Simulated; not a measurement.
Two isomers of C5H10: A = `C[C@H]1C[C@@H]1C`, B = `CC1CCC1`.

Gas-phase electronic energies from the program, PBE0-D4/def2-TZVP geometries. CBS: MP2 limit from def2 TZ/QZ plus the TZ coupled-cluster correction, frozen cores. DFT in def2-TZVPP. B3LYP here is the variant with VWN-RPA as its local correlation; programs differ in this.

A:

```xyz
15

C     1.716   -0.799    0.636
C     0.354   -0.169    0.638
C     0.177    1.247    0.174
C    -0.362    0.112   -0.646
C    -1.844   -0.099   -0.761
H     1.652   -1.889    0.576
H     2.276   -0.545    1.541
H     2.301   -0.454   -0.221
H    -0.287   -0.470    1.463
H    -0.538    1.875    0.693
H     1.056    1.771   -0.185
H     0.203   -0.121   -1.545
H    -2.083   -1.140   -0.998
H    -2.278    0.531   -1.543
H    -2.344    0.150    0.179
```

B:

Z-matrix (Å, degrees):
```
C
C 1 1.514
H 1 1.093 2 111.2
H 1 1.094 2 111.2 3 120.2
H 1 1.094 2 111.2 3 -119.9
C 2 1.546 1 113.7 3 169.3
C 2 1.546 1 113.7 3 70.4
H 2 1.093 1 109.7 3 -60.1
C 6 1.541 2 89.0 1 -98.1
H 6 1.092 2 116.9 1 22.8
H 6 1.092 2 111.9 1 148.7
H 7 1.093 2 116.9 1 -22.8
H 7 1.092 2 111.9 1 -148.7
H 9 1.091 6 117.4 2 -137.6
H 9 1.092 6 112.1 2 96.2
```

(1) Which isomer does CCSD(T)/CBS put lower? Give the gap. (Estimate.)

(2) Give E(B) − E(A) in kJ/mol with HF/def2-TZVPP, B2PLYP, CCSD(T)/def2-TZVPP, MP2/def2-TZVPP, B3LYP, ωB97M-V, r2SCAN-D4. (Best estimate.)

Largest T1 diagnostic: 0.008.

## Answers

(1) The program gave: B, by 1.2 kJ/mol. So small a gap doesn't settle the order.

(2) Computed: HF/def2-TZVPP 4.9, B2PLYP 4.5, CCSD(T)/def2-TZVPP -2.1, MP2/def2-TZVPP 1.9, B3LYP 7.3, ωB97M-V 0.5, r2SCAN-D4 7.9. The order is the other way round with HF/def2-TZVPP, B2PLYP, MP2/def2-TZVPP, B3LYP, r2SCAN-D4.

The D4 term adds −3.2 kJ/mol with B3LYP and −1.6 kJ/mol with PBE0; it sums over pairs of atoms, weighted by their polarisabilities, and B3LYP, whose exchange is more repulsive, gets the larger term.

Wall times of runs on species here (15 atoms): PBE0-D4/def2-TZVPP single point (2 runs), 3.8 to 5.5 s each; r2SCAN-D4/def2-TZVPP single point (2 runs), 6 to 9 s each; wB97M-V/def2-TZVPP single point (2 runs), 14 to 21 s each; PBE0-D4/def2-TZVP relaxation (2 runs), 28 to 32 s each; CCSD(T)/def2-TZVPP single point (2 runs), 14 to 20 min each. They ran on 4 threads of Arm Neoverse N1 or Arm Neoverse V1. The hosts were shared, so the times are rough. The program was a development build.
